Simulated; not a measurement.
C2H5NOS can be A, `OC1NCS1`, or B, `NC(S)C=O`.

Computed with an electronic-structure code on PBE0-D4/def2-TZVP structures; ΔE is electronic, products minus reactants. CCSD(T)/CBS is the MP2 limit (def2-TZVPP, def2-QZVPP) plus CCSD(T) − MP2 in def2-TZVPP, frozen cores. DFT in def2-TZVPP. Each species was taken in one conformer, which may not be the lowest.

(1) Which is lower in electronic energy at CCSD(T)/CBS, and by how much? (An estimate is asked.)

(2) Give E(B) − E(A) in kJ/mol with PBE-D4, PBE0-D4, r2SCAN-D4, ωB97M-V, CCSD(T)/def2-TZVPP, MP2/def2-TZVPP, B2PLYP. (Best estimate.)

Largest T1 diagnostic: 0.013.

Answers

(1) The calculation gave: B, by 48.3 kJ/mol.

(2) The program gave: PBE-D4 -41.0, PBE0-D4 -36.6, r2SCAN-D4 -48.3, ωB97M-V -47.6, CCSD(T)/def2-TZVPP -52.7, MP2/def2-TZVPP -48.3, B2PLYP -56.5. None reverses the order clearly.

In def2-TZVPP, CCSD(T) changes the Hartree–Fock value by +17.6 kJ/mol (the triples alone add +1.1 kJ/mol) and MP2 changes it by +22.0 kJ/mol. From PBE to PBE0 (25 % exact exchange), in def2-TZVPP and without D4, E(B) − E(A) moves by +4.6 kJ/mol.

Wall-clock times of runs on species here (10 atoms): PBE-D4/def2-TZVPP single point (2 runs), 1.8 to 2.3 s each; PBE0-D4/def2-TZVP vibrational analysis, 2 min. They ran on 4 threads of AMD EPYC 7B13 or Arm Neoverse V1. The hosts were shared, so the times are rough. The program was a development build.
